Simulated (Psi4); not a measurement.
**UB3LYP/6-31G(d) (Cartesian functions) run of CH2F (SMILES [CH2]F)**

What is the energy change on altering one bond length of CH2F at UB3LYP/6-31G* (Cartesian functions)? 

Program for the calculation: Psi4 1.11.

2 further runs of the same task are left out: 2 that didn't finish.

## Step 1: The system as given

CH2F has 4 atoms, charge 0, and is taken as a doublet. SMILES: `[CH2]F`. The shape is that of a PBE0-D4/def2-TZVP optimisation.

Bond lengths: C1–F2 1.331 Å, C1–H3 1.082 Å, C1–H4 1.082 Å. Angles: F2–C1–H3 115.1°, F2–C1–H4 115.1°, H3–C1–H4 124.6°.

## Step 2: Energy and forces at UB3LYP/6-31G(d) (Cartesian functions)

job.py

```python
import psi4

psi4.set_memory('1600 MB')
psi4.set_num_threads(1)
psi4.set_output_file('psi4.out', False)

mol = psi4.geometry("""
0 2
C     -0.05688076    -0.10884822    -0.24774309
F      1.79523982     1.31146993     0.68899415
H     -1.78938167     0.89251765    -0.66612846
H      0.05102261    -2.09513935     0.22487741
units au
symmetry c1
""")

psi4.set_options({
    'basis': '6-31G*',
    'reference': 'uks',
    'puream': False,
    'e_convergence': 1e-09,
    'd_convergence': 1e-08,
    'scf_type': 'pk',
    'dft_radial_points': 99,
    'dft_spherical_points': 590,
    'maxiter': 200,
})

e, wfn = psi4.gradient("b3lyp", molecule=mol, return_wfn=True)
psi4.oeprop(wfn, "DIPOLE", "LOWDIN_CHARGES", "WIBERG_LOWDIN_INDICES")
print('gradient / Eh bohr^-1')
print(e.np.round(6))
print(f'energy = {wfn.energy():.10f} Eh')
```

The run is started by

```
$ python job.py
```

psi4.out:

```text
[...]
  Running in c1 symmetry.
[...]
  Nuclear repulsion =   32.286144646998451
[...]
  Multiplicity = 2
[...]
  Nalpha       = 9
  Nbeta        = 8
[...]
    Number of basis functions: 34
[...]
   @UKS iter   1:  -139.01856247774359   -3.25835e-01   8.86121e-03 DIIS/ADIIS
[...]
   @UKS iter  11:  -139.06408339676940   -5.11591e-13   4.66985e-09 DIIS
[...]
   @S^2 Observed:                7.531813506E-01
[...]
    Orbital Energies [Eh]
    ---------------------
    Alpha Occupied:
       1A    -24.708065     2A    -10.262141     3A     -1.222821
       4A     -0.683856     5A     -0.507955     6A     -0.505790
       7A     -0.464505     8A     -0.362531     9A     -0.206185
    Alpha Virtual:
      10A      0.113051    11A      0.146662    12A      0.184707
      13A      0.507805    14A      0.527000    15A      0.618616
      16A      0.631855    17A      0.863418    18A      0.904045
      19A      1.098671    20A      1.208962    21A      1.323658
      22A      1.501026    23A      1.533959    24A      1.652109
      25A      1.784831    26A      1.807850    27A      1.990325
[...]
  @UKS Final Energy:  -139.06408339676940
   => Energetics <=
    Nuclear Repulsion Energy =             32.2861446469984514
    One-Electron Energy =                -255.5466167937356943
    Two-Electron Energy =                  97.6172461870256711
    DFT Exchange-Correlation Energy =     -13.4208574370578315
    Empirical Dispersion Energy =           0.0000000000000000
    VV10 Nonlocal Energy =                  0.0000000000000000
    Total Energy =                       -139.0640833967694050
[...]
  -Total Gradient:
     Atom            X                  Y                   Z
    ------   -----------------  -----------------  -----------------
       1        0.003925919639     0.003824318155     0.004370504535
       2       -0.007678904413    -0.005925004030    -0.004000452274
       3        0.002355685761     0.000312245883     0.000037337481
       4        0.001396791604     0.001788130643    -0.000407382599
[...]
 Multipole Moments:
 ------------------------------------------------------------------------------------
     Multipole            Electronic (a.u.)      Nuclear  (a.u.)        Total (a.u.)
 ------------------------------------------------------------------------------------
 L = 1.  Multiply by 2.5417464519 to convert [e a0] to [Debye]
 Dipole X            :          1.8389372           -2.2315006           -0.3925634
 Dipole Y            :          1.3309627           -1.5857399           -0.2547772
 Dipole Z            :          0.6637654           -0.7072731           -0.0435077
 Magnitude           :                                                    0.4700111
[...]
```

Standard output:

```text
gradient / Eh bohr^-1
[[ 3.926e-03  3.824e-03  4.371e-03]
 [-7.679e-03 -5.925e-03 -4.000e-03]
 [ 2.356e-03  3.120e-04  3.700e-05]
 [ 1.397e-03  1.788e-03 -4.070e-04]]
energy = -139.0640833968 Eh
```

Run time: 17 s. Hardware: 1 thread of AMD EPYC 7R43 (Zen 3), shared host; peak memory 0.43 GiB.

## Step 3: The distorted shape: the energy at UB3LYP/6-31G(d) (Cartesian functions)

job.py

```python
import psi4

psi4.set_memory(1600000000)
psi4.set_num_threads(1)
psi4.core.set_output_file('psi4.out', False)

geom = psi4.geometry("""
0 2
C     -0.075779     0.783266    -0.331177
F      0.904321     1.534866     0.164523
H     -0.992579     1.313166    -0.552577
H      0.027000    -1.108700     0.119000
symmetry c1
""")

psi4.set_options({
    'reference': 'uks',
    'puream': False,
    'e_convergence': 1e-09,
    'd_convergence': 1e-08,
    'scf_type': 'pk',
    'dft_radial_points': 99,
    'dft_spherical_points': 590,
    'maxiter': 200,
})

e = psi4.energy("b3lyp/6-31G*", molecule=geom)
print(f'total energy {e:.8f} hartree = {e * 27.211386:.5f} eV')
for k, v in sorted(psi4.core.scalar_variables().items()):
    print(f'{k:45s} {v:18.10f}')
```

The run is started by

```
$ python job.py
```

psi4.out:

```text
[...]
  Running in c1 symmetry.
[...]
  Nuclear repulsion =   30.275949222199895
[...]
  Multiplicity = 2
[...]
  Nalpha       = 9
  Nbeta        = 8
[...]
    Number of basis functions: 34
[...]
   @UKS iter   1:  -138.86563463972641   -3.72170e-01   9.45877e-03 DIIS/ADIIS
[...]
   @UKS iter  17:  -138.93592907231388   -3.41061e-13   2.55147e-09 DIIS
[...]
   @S^2 Observed:                7.847167932E-01
[...]
    Orbital Energies [Eh]
    ---------------------
    Alpha Occupied:
       1A    -24.742205     2A    -10.318473     3A     -1.250382
       4A     -0.681284     5A     -0.532951     6A     -0.487556
       7A     -0.470512     8A     -0.311205     9A     -0.219107
    Alpha Virtual:
      10A     -0.083098    11A      0.133900    12A      0.146013
      13A      0.496874    14A      0.514341    15A      0.611017
      16A      0.655626    17A      0.825885    18A      0.862275
      19A      1.078567    20A      1.188878    21A      1.268564
      22A      1.482598    23A      1.507749    24A      1.548443
      25A      1.644869    26A      1.769488    27A      1.892748
[...]
  @UKS Final Energy:  -138.93592907231388
   => Energetics <=
    Nuclear Repulsion Energy =             30.2759492221998947
    One-Electron Energy =                -251.2155281153571025
    Two-Electron Energy =                  95.2801451291022943
    DFT Exchange-Correlation Energy =     -13.2764953082589727
    Empirical Dispersion Energy =           0.0000000000000000
    VV10 Nonlocal Energy =                  0.0000000000000000
    Total Energy =                       -138.9359290723138827
[...]
 Multipole Moments:
 ------------------------------------------------------------------------------------
     Multipole            Electronic (a.u.)      Nuclear  (a.u.)        Total (a.u.)
 ------------------------------------------------------------------------------------
 L = 1.  Multiply by 2.5417464519 to convert [e a0] to [Debye]
 Dipole X            :          1.7937030           -2.1899770           -0.3962741
 Dipole Y            :          2.5088539           -2.3501130            0.1587409
 Dipole Z            :          0.4507945           -0.5253969           -0.0746024
 Magnitude           :                                                    0.4333559
[...]
```

The script printed:

```text
total energy -138.93592907 hartree = -3780.63920 eV
CURRENT ENERGY                                   -138.9359290723
CURRENT REFERENCE ENERGY                         -138.9359290723
DD SOLVATION ENERGY                                 0.0000000000
DFT FUNCTIONAL TOTAL ENERGY                      -138.9359290723
DFT TOTAL ENERGY                                 -138.9359290723
DFT VV10 ENERGY                                     0.0000000000
DFT XC ENERGY                                     -13.2764953083
GRID ELECTRONS ALPHA                                9.0000000327
GRID ELECTRONS BETA                                 8.0000000301
GRID ELECTRONS TOTAL                               17.0000000628
NUCLEAR REPULSION ENERGY                           30.2759492222
ONE-ELECTRON ENERGY                              -251.2155281154
PCM POLARIZATION ENERGY                             0.0000000000
PE ENERGY                                           0.0000000000
SCF ITERATION ENERGY                             -138.9359290723
SCF ITERATIONS                                     17.0000000000
SCF TOTAL ENERGY                                 -138.9359290723
TWO-ELECTRON ENERGY                                95.2801451291
XC GRID RADIAL POINTS                              99.0000000000
XC GRID SPHERICAL POINTS                          590.0000000000
XC GRID TOTAL POINTS                           224993.0000000000
```

It took 18 s on 1 thread of AMD EPYC 7R43 (Zen 3), shared host; peak memory 0.42 GiB.

## Step 4: Results

Level: UB3LYP/6-31G* (Cartesian functions).

| quantity | value |
| --- | --- |
| first shape: total energy | -139.06408 Eh |
| first shape: dipole moment | 1.19 D |
| first shape: HOMO energy (highest over α and β) | -5.61 eV |
| first shape: LUMO energy (lowest over α and β) | -1.07 eV |
| first shape: ⟨S²⟩ | 0.753 |
| first shape: largest force on an atom | 0.540 eV/Å |
| distorted shape: total energy | -138.93593 Eh |
| distorted shape: dipole moment | 1.10 D |
| distorted shape: HOMO energy (highest over α and β) | -5.96 eV |
| distorted shape: LUMO energy (lowest over α and β) | -2.26 eV |
| distorted shape: ⟨S²⟩ | 0.785 |
| energy change with the C1–H4 bond stretched from 1.082 to 1.948 Å | 3.487 eV |

**Reading.** With the C1–H4 bond stretched from 1.082 to 1.948 Å the energy rises by 3.49 eV (336 kJ/mol). The first shape isn't relaxed at this level, so the change isn't measured from a minimum. The largest force (first shape) is 0.54 eV/Å: the shape isn't a stationary point for this species at this level.
